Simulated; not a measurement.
# BSi₂H (triplet): trial inputs and their diagnosis at a displaced geometry (v1)

2 inputs are run for BSi₂H (triplet) as typed; the log has to tell whether the result can be used and what must change.

The runs use an electronic-structure code, Gaussian basis; the settings change from run to run.

25 further runs of the same task are left out: 9 that didn't finish, 16 set aside as unsound or not needed. Runs told in other sessions of the task aren't counted.

### Step 1. What is computed

The geometry is a PBE0/def2-TZVP stationary point (not a proven minimum) with its atoms shifted at random (size 0.040 Å).

4 atoms, charge 0, spin multiplicity 3.

Atoms are counted from 1 here; the program's logs count them from 0.

Bond lengths: B1–Si2 1.931 Å, B1–Si3 2.009 Å, Si2–Si3 2.217 Å, Si2–H4 1.479 Å. Angles: Si2–B1–Si3 68.5°, B1–Si2–Si3 57.4°, B1–Si2–H4 128.8°, Si3–Si2–H4 173.6°, B1–Si3–Si2 54.1°.

### Step 2. Input 1

Input file in.yaml:

```yaml
crystal:
  periodic: [false, false, false]
  atoms:
    - {symbol: B, position_ang: [-0.018300, -1.369726, -0.063240]}
    - {symbol: Si, position_ang: [-0.019133, 0.191775, 1.072871]}
    - {symbol: Si, position_ang: [0.028831, 0.325969, -1.140016]}
    - {symbol: H, position_ang: [-0.073946, 0.264899, 2.549229]}
basis:
  gaussian: {orbitals: 6-31G}
magnetization: {spin_polarized: false, initial_magnetization: 2}
hamiltonian: {xc: pbe0}
correlation: {method: fic_mrcisd_q, electrons: outside_noble_gas, active_space: {window: {electrons: 4, orbitals: 4}}}
```

The run is started by

```
> dft run in.yaml --threads 1 --pin off --events-out ev --progress --plain --max-ram 2393MiB
```

Log:

```text
Error: invalid value for `correlation.active_space`: it starts from restricted Hartree–Fock orbitals; set hamiltonian.xc: hf without magnetization.spin_polarized
```

Wall time 0.03 s (1 thread of Arm Neoverse V1, shared host).

**Diagnosis.** The run was refused. An active space is asked on a functional's orbitals. Cure: start from Hartree-Fock.

### Step 3. Input 2

Input file in.yaml:

```yaml
crystal:
  periodic: [false, false, false]
  atoms:
    - {symbol: B, position_ang: [-0.018300, -1.369726, -0.063240]}
    - {symbol: Si, position_ang: [-0.019133, 0.191775, 1.072871]}
    - {symbol: Si, position_ang: [0.028831, 0.325969, -1.140016]}
    - {symbol: H, position_ang: [-0.073946, 0.264899, 2.549229]}
basis:
  gaussian: {orbitals: 6-31G, point_charges: [{charge: 1.00, position_ang: [3.082, 0.061, -0.032]}]}
magnetization: {spin_polarized: false, initial_magnetization: 2}
correlation: {method: sc_nevpt2, electrons: all}
```

Launched as before.

Log:

```text
Error: this correlation method needs an active space: name one as the reference
```

Run time: 0.03 s. Hardware: 1 thread of Arm Neoverse V1, shared host.

What is wrong: The run was refused. This method needs an active space and has none. Cure: add an active_space block.

### Step 4. Summary

```csv
input,level,ended,cause,time
1,"MRCISD+Q(4,4)/6-31G",refused,an active space is asked on a functional's orbitals,0.03 s
2,'sc_nevpt2'/6-31G,refused,this method needs an active space and has none,0.03 s
```

2 refused.
